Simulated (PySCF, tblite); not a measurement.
# C₂H₂N₂, a complex of two parts: NMR shifts, interaction energy, infrared bands, spin-spin couplings and core binding energies, part 2 of 4

tblite 0.8.0 and PySCF 2.14.0. Atoms count from 0, parts from 1. Earlier steps stand in the parts before.

### 5 Coupled-cluster interaction energy: CCSD(T) and MP2

What the job is given:

```
{"job": {"kind": "intercc", "basis": "aug-cc-pVDZ", "basis_mid": "aug-cc-pVTZ", "basis_large": "aug-cc-pVQZ"}, "charge": 0, "multiplicity": 1, "parts": [{"atoms": "0-3", "charge": 0, "multiplicity": 1}, {"atoms": "4-5", "charge": 0, "multiplicity": 1}]}
C     -0.638223     0.101124     0.039688
C      0.540763     0.232862     0.199511
H     -1.686655    -0.020384    -0.100224
H      1.589484     0.354745     0.337533
N      1.661142    -2.891619    -1.907902
N      2.339197    -2.042795    -1.828953
```

Method: CCSD(T)/aug-cc-pVDZ and MP2/aug-cc-pVTZ, aug-cc-pVQZ counterpoise interaction energy, frozen core, gas phase.

The program printed:

```text
part 1, own basis, geometry of the cluster
final grid: 33160 points
cycle   1  E = -76.8283923907  dE =  1.828e-01  |g| = 2.475e-01  |ddm| = 4.091e+00
cycle   2  E = -76.8491416425  dE = -2.075e-02  |g| = 5.642e-02  |ddm| = 1.053e+00
cycle   3  E = -76.8505054423  dE = -1.364e-03  |g| = 1.173e-02  |ddm| = 1.771e-01
cycle   4  E = -76.8505550105  dE = -4.957e-05  |g| = 2.485e-03  |ddm| = 4.196e-02
cycle   5  E = -76.8505567530  dE = -1.743e-06  |g| = 3.594e-04  |ddm| = 7.070e-03
cycle   6  E = -76.8505568375  dE = -8.448e-08  |g| = 9.660e-05  |ddm| = 1.742e-03
cycle   7  E = -76.8505568431  dE = -5.575e-09  |g| = 1.410e-05  |ddm| = 5.385e-04
cycle   8  E = -76.8505568432  dE = -9.329e-11  |g| = 8.228e-06  |ddm| = 6.409e-05
converged SCF energy = -76.8505568432

part 2, own basis, geometry of the cluster
final grid: 21984 points
cycle   1  E = -108.9653322966  dE =  7.722e-02  |g| = 2.932e-01  |ddm| = 2.640e+00
cycle   2  E = -108.9845011296  dE = -1.917e-02  |g| = 9.144e-02  |ddm| = 5.311e-01
cycle   3  E = -108.9859715848  dE = -1.470e-03  |g| = 1.584e-02  |ddm| = 1.263e-01
cycle   4  E = -108.9860675784  dE = -9.599e-05  |g| = 1.928e-03  |ddm| = 3.858e-02
cycle   5  E = -108.9860686640  dE = -1.086e-06  |g| = 1.977e-04  |ddm| = 4.669e-03
cycle   6  E = -108.9860686843  dE = -2.030e-08  |g| = 4.489e-05  |ddm| = 5.102e-04
cycle   7  E = -108.9860686855  dE = -1.127e-09  |g| = 4.585e-06  |ddm| = 1.515e-04
cycle   8  E = -108.9860686855  dE = -9.379e-12  |g| = 3.124e-07  |ddm| = 1.923e-05
converged SCF energy = -108.9860686855

part 1, own basis, relaxed alone
final grid: 33160 points
cycle   1  E = -76.8283704710  dE =  1.822e-01  |g| = 2.475e-01  |ddm| = 4.090e+00
cycle   2  E = -76.8491209565  dE = -2.075e-02  |g| = 5.641e-02  |ddm| = 1.052e+00
cycle   3  E = -76.8504850997  dE = -1.364e-03  |g| = 1.171e-02  |ddm| = 1.770e-01
cycle   4  E = -76.8505345146  dE = -4.941e-05  |g| = 2.479e-03  |ddm| = 4.192e-02
cycle   5  E = -76.8505362478  dE = -1.733e-06  |g| = 3.592e-04  |ddm| = 7.047e-03
cycle   6  E = -76.8505363322  dE = -8.439e-08  |g| = 9.634e-05  |ddm| = 1.732e-03
cycle   7  E = -76.8505363378  dE = -5.579e-09  |g| = 1.075e-05  |ddm| = 5.370e-04
cycle   8  E = -76.8505363379  dE = -9.018e-11  |g| = 1.471e-06  |ddm| = 7.063e-05
converged SCF energy = -76.8505363379

part 2, own basis, relaxed alone
final grid: 21984 points
cycle   1  E = -108.9652954926  dE =  7.667e-02  |g| = 2.933e-01  |ddm| = 2.639e+00
cycle   2  E = -108.9844755036  dE = -1.918e-02  |g| = 9.147e-02  |ddm| = 5.313e-01
cycle   3  E = -108.9859469755  dE = -1.471e-03  |g| = 1.585e-02  |ddm| = 1.263e-01
cycle   4  E = -108.9860430394  dE = -9.606e-05  |g| = 1.928e-03  |ddm| = 3.859e-02
cycle   5  E = -108.9860441257  dE = -1.086e-06  |g| = 1.977e-04  |ddm| = 4.670e-03
cycle   6  E = -108.9860441460  dE = -2.030e-08  |g| = 4.490e-05  |ddm| = 5.101e-04
cycle   7  E = -108.9860441471  dE = -1.128e-09  |g| = 4.587e-06  |ddm| = 1.515e-04
cycle   8  E = -108.9860441471  dE = -9.067e-12  |g| = 3.126e-07  |ddm| = 1.923e-05
converged SCF energy = -108.9860441471

cluster
final grid: 5536 points
cycle   1  E = -185.8362915241  dE = -1.491e-04  |g| = 4.125e-03  |ddm| = 3.915e-01
cycle   2  E = -185.8362962762  dE = -4.752e-06  |g| = 2.589e-03  |ddm| = 3.796e-02
cycle   3  E = -185.8362975903  dE = -1.314e-06  |g| = 8.355e-04  |ddm| = 4.310e-03
cycle   4  E = -185.8362978049  dE = -2.145e-07  |g| = 1.448e-04  |ddm| = 2.883e-03
cycle   5  E = -185.8362978230  dE = -1.810e-08  |g| = 6.734e-05  |ddm| = 5.154e-04
cycle   6  E = -185.8362978275  dE = -4.585e-09  |g| = 3.603e-05  |ddm| = 2.273e-04
cycle   7  E = -185.8362978288  dE = -1.259e-09  |g| = 1.828e-05  |ddm| = 9.824e-05
cycle   8  E = -185.8362978292  dE = -4.432e-10  |g| = 5.170e-06  |ddm| = 7.959e-05
converged SCF energy = -185.8362978292

part 1 in the basis of the cluster
final grid: 5536 points
cycle   1  E = -76.8505727965  dE = -1.580e-05  |g| = 7.241e-04  |ddm| = 2.401e-01
cycle   2  E = -76.8505730117  dE = -2.152e-07  |g| = 9.543e-05  |ddm| = 2.485e-02
cycle   3  E = -76.8505730164  dE = -4.651e-09  |g| = 7.984e-06  |ddm| = 3.413e-03
cycle   4  E = -76.8505730164  dE = -3.128e-11  |g| = 4.455e-06  |ddm| = 1.438e-04
converged SCF energy = -76.8505730164

part 2 in the basis of the cluster
final grid: 5536 points
cycle   1  E = -108.9861258018  dE = -5.700e-05  |g| = 1.403e-03  |ddm| = 3.026e-01
cycle   2  E = -108.9861265001  dE = -6.983e-07  |g| = 1.757e-04  |ddm| = 2.641e-02
cycle   3  E = -108.9861265144  dE = -1.428e-08  |g| = 1.643e-05  |ddm| = 3.305e-03
cycle   4  E = -108.9861265145  dE = -1.010e-10  |g| = 1.088e-05  |ddm| = 1.451e-04
converged SCF energy = -108.9861265145

Interaction energy (kcal/mol)
  counterpoise       -0.636
  uncorrected        -0.799
  dispersion part     0.000
  deformation         0.023
  binding            -0.612

Decomposition of the uncorrected value (kcal/mol)
  electrostatic      -0.375
  Pauli               0.679
  orbital            -0.098
  dispersion          0.000
  correlation        -1.005

Charge of each part in the cluster: -0.001 0.001
part 1, own basis, geometry of the cluster
final grid: 33160 points
cycle   1  E = -76.8326713675  dE =  1.814e-01  |g| = 2.527e-01  |ddm| = 4.394e+00
cycle   2  E = -76.8535460860  dE = -2.087e-02  |g| = 5.735e-02  |ddm| = 6.935e-01
cycle   3  E = -76.8549219140  dE = -1.376e-03  |g| = 1.277e-02  |ddm| = 2.183e-01
cycle   4  E = -76.8549778544  dE = -5.594e-05  |g| = 2.582e-03  |ddm| = 4.685e-02
cycle   5  E = -76.8549797404  dE = -1.886e-06  |g| = 3.727e-04  |ddm| = 5.874e-03
cycle   6  E = -76.8549798297  dE = -8.926e-08  |g| = 1.037e-04  |ddm| = 1.339e-03
cycle   7  E = -76.8549798359  dE = -6.186e-09  |g| = 1.486e-05  |ddm| = 6.452e-04
cycle   8  E = -76.8549798360  dE = -1.114e-10  |g| = 8.504e-06  |ddm| = 9.397e-05
converged SCF energy = -76.8549798360

part 2, own basis, geometry of the cluster
final grid: 21984 points
cycle   1  E = -108.9724938888  dE =  7.459e-02  |g| = 2.931e-01  |ddm| = 2.703e+00
cycle   2  E = -108.9914027691  dE = -1.891e-02  |g| = 9.265e-02  |ddm| = 5.048e-01
cycle   3  E = -108.9928773964  dE = -1.475e-03  |g| = 1.613e-02  |ddm| = 1.179e-01
cycle   4  E = -108.9929747958  dE = -9.740e-05  |g| = 2.089e-03  |ddm| = 3.691e-02
cycle   5  E = -108.9929760464  dE = -1.251e-06  |g| = 2.044e-04  |ddm| = 4.578e-03
cycle   6  E = -108.9929760678  dE = -2.142e-08  |g| = 4.628e-05  |ddm| = 4.825e-04
cycle   7  E = -108.9929760690  dE = -1.150e-09  |g| = 4.909e-06  |ddm| = 1.254e-04
cycle   8  E = -108.9929760690  dE = -1.074e-11  |g| = 3.843e-07  |ddm| = 1.213e-05
converged SCF energy = -108.9929760690

part 1, own basis, relaxed alone
final grid: 33160 points
cycle   1  E = -76.8326487021  dE =  1.807e-01  |g| = 2.526e-01  |ddm| = 4.393e+00
cycle   2  E = -76.8535243711  dE = -2.088e-02  |g| = 5.735e-02  |ddm| = 6.933e-01
cycle   3  E = -76.8549005051  dE = -1.376e-03  |g| = 1.274e-02  |ddm| = 2.183e-01
cycle   4  E = -76.8549562742  dE = -5.577e-05  |g| = 2.576e-03  |ddm| = 4.677e-02
cycle   5  E = -76.8549581517  dE = -1.878e-06  |g| = 3.726e-04  |ddm| = 5.859e-03
cycle   6  E = -76.8549582409  dE = -8.917e-08  |g| = 1.034e-04  |ddm| = 1.312e-03
cycle   7  E = -76.8549582471  dE = -6.189e-09  |g| = 1.197e-05  |ddm| = 6.381e-04
cycle   8  E = -76.8549582472  dE = -1.105e-10  |g| = 1.595e-06  |ddm| = 1.029e-04
converged SCF energy = -76.8549582472

part 2, own basis, relaxed alone
final grid: 21984 points
cycle   1  E = -108.9724556088  dE =  7.403e-02  |g| = 2.932e-01  |ddm| = 2.702e+00
cycle   2  E = -108.9913756972  dE = -1.892e-02  |g| = 9.268e-02  |ddm| = 5.049e-01
cycle   3  E = -108.9928513635  dE = -1.476e-03  |g| = 1.613e-02  |ddm| = 1.180e-01
cycle   4  E = -108.9929488349  dE = -9.747e-05  |g| = 2.090e-03  |ddm| = 3.692e-02
cycle   5  E = -108.9929500862  dE = -1.251e-06  |g| = 2.044e-04  |ddm| = 4.579e-03
cycle   6  E = -108.9929501076  dE = -2.142e-08  |g| = 4.629e-05  |ddm| = 4.824e-04
cycle   7  E = -108.9929501088  dE = -1.151e-09  |g| = 4.911e-06  |ddm| = 1.254e-04
cycle   8  E = -108.9929501088  dE = -1.017e-11  |g| = 3.845e-07  |ddm| = 1.213e-05
converged SCF energy = -108.9929501088

cluster
final grid: 5536 points
cycle   1  E = -185.8475744657  dE = -1.047e-04  |g| = 4.004e-03  |ddm| = 3.249e-01
cycle   2  E = -185.8475789013  dE = -4.436e-06  |g| = 2.612e-03  |ddm| = 3.319e-02
cycle   3  E = -185.8475802438  dE = -1.342e-06  |g| = 7.826e-04  |ddm| = 4.236e-03
cycle   4  E = -185.8475804483  dE = -2.046e-07  |g| = 1.452e-04  |ddm| = 2.777e-03
cycle   5  E = -185.8475804662  dE = -1.784e-08  |g| = 6.695e-05  |ddm| = 4.695e-04
cycle   6  E = -185.8475804708  dE = -4.667e-09  |g| = 3.529e-05  |ddm| = 2.462e-04
cycle   7  E = -185.8475804720  dE = -1.200e-09  |g| = 1.764e-05  |ddm| = 9.822e-05
cycle   8  E = -185.8475804724  dE = -4.059e-10  |g| = 5.160e-06  |ddm| = 7.705e-05
converged SCF energy = -185.8475804724

part 1 in the basis of the cluster
final grid: 5536 points
cycle   1  E = -76.8549838080  dE = -3.797e-06  |g| = 3.267e-04  |ddm| = 2.082e-01
cycle   2  E = -76.8549838553  dE = -4.732e-08  |g| = 4.149e-05  |ddm| = 1.859e-02
cycle   3  E = -76.8549838563  dE = -1.008e-09  |g| = 5.558e-06  |ddm| = 2.290e-03
cycle   4  E = -76.8549838563  dE = -8.512e-12  |g| = 3.462e-06  |ddm| = 9.625e-05
converged SCF energy = -76.8549838563

part 2 in the basis of the cluster
final grid: 5536 points
cycle   1  E = -108.9929959297  dE = -1.971e-05  |g| = 8.667e-04  |ddm| = 2.323e-01
cycle   2  E = -108.9929962173  dE = -2.876e-07  |g| = 1.164e-04  |ddm| = 2.135e-02
cycle   3  E = -108.9929962235  dE = -6.264e-09  |g| = 8.201e-06  |ddm| = 2.970e-03
cycle   4  E = -108.9929962236  dE = -3.752e-11  |g| = 2.117e-06  |ddm| = 1.422e-04
converged SCF energy = -108.9929962236

Interaction energy (kcal/mol)
  counterpoise       -0.665
  uncorrected        -0.744
  dispersion part     0.000
  deformation         0.020
  binding            -0.646

Decomposition of the uncorrected value (kcal/mol)
  electrostatic      -0.385
  Pauli               0.691
  orbital            -0.069
  dispersion          0.000
  correlation        -0.980

Charge of each part in the cluster: -0.001 0.001
part 1 in the basis of the cluster: E(HF) = -76.828717230  E2 = -0.262087076  E(CCSD corr) = -0.278361857  (T) = -0.012129947
part 2 in the basis of the cluster: E(HF) = -108.961618092  E2 = -0.314916640  E(CCSD corr) = -0.318150395  (T) = -0.013168228
cluster: E(HF) = -185.789935772  E2 = -0.578288235  E(CCSD corr) = -0.597412069  (T) = -0.025448149

Counterpoise interaction energy (kcal/mol)
  hf_small                   0.251
  mp2_small                 -0.555
  ccsd_small                -0.314
  ccsdt_small               -0.408
  hf_large                   0.251
  mp2_large                 -0.665
  hf_middle                  0.252
  mp2_middle                -0.636
  scs_mp2_large             -0.486
  mp2_limit                 -0.686
  ccsdt_less_mp2             0.147
  ccsdt_limit_estimate      -0.539
  bsse_mp2_large             0.078
```

Wall time 3.6 min (1 thread of Arm Neoverse N1, shared host); peak memory 1.6 GiB.

Contacts at this geometry (a selection, picked against the atoms' radii; other short pairs can be missing):

```csv
atoms,distance (Å),kind (by distance and angle),angle (°)
C1···N5,3.54,at van der Waals distance,–
```

Differences are taken before rounding.

```csv
method,interaction energy (kcal/mol),"from CCSD(T), limit estimate (kcal/mol)"
HF/aug-cc-pVDZ,0.25,+0.79
MP2/aug-cc-pVDZ,-0.56,-0.02
CCSD/aug-cc-pVDZ,-0.31,+0.22
CCSD(T)/aug-cc-pVDZ,-0.41,+0.13
HF/aug-cc-pVQZ,0.25,+0.79
MP2/aug-cc-pVQZ,-0.67,-0.13
SCS-MP2/aug-cc-pVQZ,-0.49,+0.05
"MP2, extrapolated",-0.69,-0.15
"CCSD(T), limit estimate",-0.54,0
```

### 6 Interaction energy: wB97M-D3(BJ)/def2-TZVPD

What the job is given:

```
{"job": {"kind": "inter", "xc": "wB97M-D3(BJ)", "basis": "def2-TZVPD", "pairs": false}, "charge": 0, "multiplicity": 1, "parts": [{"atoms": "0-3", "charge": 0, "multiplicity": 1}, {"atoms": "4-5", "charge": 0, "multiplicity": 1}]}
C     -0.638223     0.101124     0.039688
C      0.540763     0.232862     0.199511
H     -1.686655    -0.020384    -0.100224
H      1.589484     0.354745     0.337533
N      1.661142    -2.891619    -1.907902
N      2.339197    -2.042795    -1.828953
```

With the program's defaults for keys left out, this is: wB97M-D3(BJ)/def2-TZVPD interaction energy, counterpoise and uncorrected, gas phase.

The program printed:

```text
part 1, own basis, geometry of the cluster
coarse grid: 15304 points
cycle   1  E = -77.3668173806  dE =  1.222e-01  |g| = 2.387e-01  |ddm| = 5.409e+00
cycle   2  E = -77.3789508715  dE = -1.213e-02  |g| = 1.159e-01  |ddm| = 1.400e+00
cycle   3  E = -77.3821448462  dE = -3.194e-03  |g| = 1.612e-02  |ddm| = 2.386e-01
cycle   4  E = -77.3822249244  dE = -8.008e-05  |g| = 2.224e-03  |ddm| = 3.738e-01
cycle   5  E = -77.3822271740  dE = -2.250e-06  |g| = 2.386e-04  |ddm| = 2.316e-02
final grid: 33160 points
cycle   6  E = -77.3822406401  dE = -4.577e-08  |g| = 8.757e-05  |ddm| = 6.085e-03
cycle   7  E = -77.3822406434  dE = -3.330e-09  |g| = 5.979e-05  |ddm| = 9.770e-04
cycle   8  E = -77.3822406443  dE = -8.294e-10  |g| = 2.975e-05  |ddm| = 2.546e-04
converged SCF energy = -77.3822406443

part 2, own basis, geometry of the cluster
coarse grid: 10240 points
cycle   1  E = -109.6052030339  dE =  6.668e-02  |g| = 1.618e-01  |ddm| = 1.307e+00
cycle   2  E = -109.6106650773  dE = -5.462e-03  |g| = 7.037e-02  |ddm| = 1.475e-01
cycle   3  E = -109.6114768917  dE = -8.118e-04  |g| = 6.604e-03  |ddm| = 4.440e-02
cycle   4  E = -109.6114911044  dE = -1.421e-05  |g| = 1.061e-03  |ddm| = 1.800e-02
cycle   5  E = -109.6114915760  dE = -4.715e-07  |g| = 2.343e-04  |ddm| = 1.201e-03
final grid: 21984 points
cycle   6  E = -109.6114914723  dE = -3.407e-08  |g| = 7.851e-05  |ddm| = 5.931e-04
cycle   7  E = -109.6114914751  dE = -2.725e-09  |g| = 3.001e-05  |ddm| = 1.418e-04
cycle   8  E = -109.6114914753  dE = -2.744e-10  |g| = 8.322e-06  |ddm| = 5.241e-05
converged SCF energy = -109.6114914753

part 1, own basis, relaxed alone
coarse grid: 15304 points
cycle   1  E = -77.3668346037  dE =  1.217e-01  |g| = 2.385e-01  |ddm| = 5.362e+00
cycle   2  E = -77.3789556496  dE = -1.212e-02  |g| = 1.157e-01  |ddm| = 1.390e+00
cycle   3  E = -77.3821406578  dE = -3.185e-03  |g| = 1.613e-02  |ddm| = 2.387e-01
cycle   4  E = -77.3822207684  dE = -8.011e-05  |g| = 2.225e-03  |ddm| = 3.721e-01
cycle   5  E = -77.3822230191  dE = -2.251e-06  |g| = 2.365e-04  |ddm| = 2.289e-02
final grid: 33160 points
cycle   6  E = -77.3822394882  dE = -4.889e-08  |g| = 7.699e-05  |ddm| = 1.232e-02
cycle   7  E = -77.3822394921  dE = -3.815e-09  |g| = 2.302e-05  |ddm| = 3.094e-03
cycle   8  E = -77.3822394924  dE = -3.706e-10  |g| = 1.296e-05  |ddm| = 7.012e-04
converged SCF energy = -77.3822394924

part 2, own basis, relaxed alone
coarse grid: 10240 points
cycle   1  E = -109.6051953504  dE =  6.622e-02  |g| = 1.619e-01  |ddm| = 1.307e+00
cycle   2  E = -109.6106642503  dE = -5.469e-03  |g| = 7.044e-02  |ddm| = 1.476e-01
cycle   3  E = -109.6114778267  dE = -8.136e-04  |g| = 6.603e-03  |ddm| = 4.442e-02
cycle   4  E = -109.6114920378  dE = -1.421e-05  |g| = 1.061e-03  |ddm| = 1.800e-02
cycle   5  E = -109.6114925095  dE = -4.717e-07  |g| = 2.343e-04  |ddm| = 1.201e-03
final grid: 21984 points
cycle   6  E = -109.6114910634  dE = -3.373e-08  |g| = 7.744e-05  |ddm| = 6.388e-04
cycle   7  E = -109.6114910661  dE = -2.709e-09  |g| = 2.961e-05  |ddm| = 1.454e-04
cycle   8  E = -109.6114910664  dE = -2.697e-10  |g| = 8.294e-06  |ddm| = 5.320e-05
converged SCF energy = -109.6114910664

cluster
final grid: 55144 points
cycle   1  E = -186.9938387415  dE = -1.275e-04  |g| = 4.974e-03  |ddm| = 3.927e-01
cycle   2  E = -186.9938415095  dE = -2.768e-06  |g| = 5.829e-03  |ddm| = 5.460e-02
cycle   3  E = -186.9938474692  dE = -5.960e-06  |g| = 1.141e-03  |ddm| = 5.114e-03
cycle   4  E = -186.9938478316  dE = -3.624e-07  |g| = 2.246e-04  |ddm| = 5.541e-03
cycle   5  E = -186.9938478527  dE = -2.111e-08  |g| = 5.654e-05  |ddm| = 1.596e-03
cycle   6  E = -186.9938478536  dE = -8.700e-10  |g| = 3.235e-05  |ddm| = 2.677e-04
cycle   7  E = -186.9938478539  dE = -3.229e-10  |g| = 8.705e-06  |ddm| = 1.350e-04
converged SCF energy = -186.9938478539

part 1 in the basis of the cluster
final grid: 55144 points
cycle   1  E = -77.3822775169  dE = -3.700e-05  |g| = 1.272e-03  |ddm| = 4.096e-01
cycle   2  E = -77.3822791636  dE = -1.647e-06  |g| = 2.945e-04  |ddm| = 6.556e-02
cycle   3  E = -77.3822792642  dE = -1.006e-07  |g| = 1.098e-04  |ddm| = 1.401e-02
cycle   4  E = -77.3822792671  dE = -2.927e-09  |g| = 3.600e-05  |ddm| = 3.935e-04
cycle   5  E = -77.3822792675  dE = -4.052e-10  |g| = 1.131e-05  |ddm| = 2.302e-04
converged SCF energy = -77.3822792675

part 2 in the basis of the cluster
final grid: 55144 points
cycle   1  E = -109.6115293244  dE = -3.794e-05  |g| = 1.303e-03  |ddm| = 1.864e-01
cycle   2  E = -109.6115306029  dE = -1.278e-06  |g| = 2.608e-04  |ddm| = 2.203e-02
cycle   3  E = -109.6115306612  dE = -5.831e-08  |g| = 3.428e-05  |ddm| = 4.569e-03
cycle   4  E = -109.6115306615  dE = -3.187e-10  |g| = 9.437e-06  |ddm| = 1.716e-04
converged SCF energy = -109.6115306615

Interaction energy (kcal/mol)
  counterpoise       -0.508
  uncorrected        -0.557
  dispersion part    -0.484
  deformation        -0.001
  binding            -0.509

Decomposition of the uncorrected value (kcal/mol)
  electrostatic      -0.387
  Pauli               0.400
  orbital            -0.086
  dispersion         -0.484

Charge of each part in the cluster: -0.000 0.000
```

It took 33 s on 1 thread of Arm Neoverse N1, shared host; peak memory 0.78 GiB.

Contacts at this geometry (a selection, picked against the atoms' radii; other short pairs can be missing):

```csv
atoms,distance (Å),kind (by distance and angle),angle (°)
C1···N5,3.54,at van der Waals distance,–
```

The decomposition goes in steps from the parts' own densities: electrostatics between them unchanged, then the rise on making their orbitals orthogonal (called Pauli here; it holds the exchange-correlation between the parts too, so it can be small or negative at long range), then orbital relaxation, then the dispersion term. Charges of the parts share the cluster's density out in proportion to the parts' own densities.

The SCF energies in the log hold no dispersion term; the tabulated energies do.

The parts:

```csv
part,SMILES,deformation (kcal/mol),HOMO alone (eV),charge in the cluster (e)
1,C#C,0.00,-10.84,0.000
2,N#N,0.00,-14.90,0.000
```

(Part 2 of 4 ends here.)
